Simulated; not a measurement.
Born–Oppenheimer molecular dynamics of ClH₄OSi (7 atoms, charge 0, multiplicity 2). It starts at the highest image of a converged band, a first-order saddle point between two minima.

Level of theory: UKS B3LYP/def2-mTZVP.

```
ensemble                      : NVE (velocity Verlet)
time step                     : 0.5 fs
steps asked                   : 200
starting velocities drawn for : 100 K
seed                          : 7736
```

First frame:

```xyz
7
Properties=species:S:1:pos:R:3
Si -0.011 -0.019 -0.070
H -0.026 0.018 1.861
H 1.402 0.069 -0.493
O -0.794 1.277 -0.732
H -1.757 1.321 -0.666
H -0.649 -1.316 -0.418
Cl -0.017 -0.029 3.295
```

(1) What does the run give?

(2) What happens to the structure?

(3) How do temperature and energy run in time?

## Answers

(1) All steps were run.

```yaml
steps_done: 200
time_covered: 100 fs
mean_temperature_over_the_second_half: 78 K
spread_of_the_potential_energy_over_the_second_half: 1.8 meV per atom
mean_potential_energy_of_the_second_half_above_the_start: 2.1 meV per atom
```

The conserved energy stayed within 0.078 meV per atom of its start (net change 0.027 meV per atom), so the integration is sound. A run of 0.1 ps of so small a system gives no equilibrium averages.

(2) Between its relaxed ends the band would form H2–Cl7 and break Si1–H2. These pairs go: H2–Cl7 1.43 → 1.70 Å, Si1–H2 1.93 → 1.61 Å. In the last frame they stand as before the step (other bonds may differ from the relaxed reactants and products). These pairs come and go: their bonding changes 6 times, last at 97 of 100 fs, so the outcome isn't settled. It ends as Cl + H4OSi. Pairs count as bonded within 1.25 times the sum of covalent radii (0.12 Å more for H–H). The details hang on the random start.

(3) 
```
time (fs)  T (K)  potential energy less start (eV)  conserved less start (meV/atom)
        0    100                             0.000                             0.00
        3     65                             0.023                             0.05
        6     54                             0.030                             0.06
        9     59                             0.026                             0.01
       12     42                             0.038                             0.04
       15     51                             0.032                             0.05
       18     53                             0.031                             0.03
       21     67                             0.021                             0.01
       24     48                             0.034                             0.06
       27     45                             0.036                             0.05
       30     79                             0.014                             0.00
       33     73                             0.018                             0.06
       36    103                            -0.002                             0.04
       39     88                             0.008                             0.01
       42     65                             0.023                             0.05
       45     92                             0.006                             0.04
       48     75                             0.016                             0.03
       51     70                             0.020                             0.03
       54     60                             0.026                             0.07
       57     86                             0.009                             0.04
       60    107                            -0.005                             0.01
       63     75                             0.016                             0.06
       66     72                             0.018                             0.04
       69     59                             0.027                             0.02
       72     46                             0.035                             0.05
       75     67                             0.022                             0.05
       78     99                             0.000                             0.01
       81    110                            -0.006                             0.02
       84     75                             0.017                             0.06
       87     72                             0.018                             0.02
       90     63                             0.024                             0.02
       93     52                             0.031                             0.07
       96     95                             0.004                             0.03
       99    115                            -0.010                             0.01
```

Time of the run: 6.9 min on 2 threads of Intel(R) Xeon(R) Platinum 8259CL CPU @ 2.50GHz (Skylake/Cascade Lake), with other jobs on the host, peak memory 0.21 GiB.
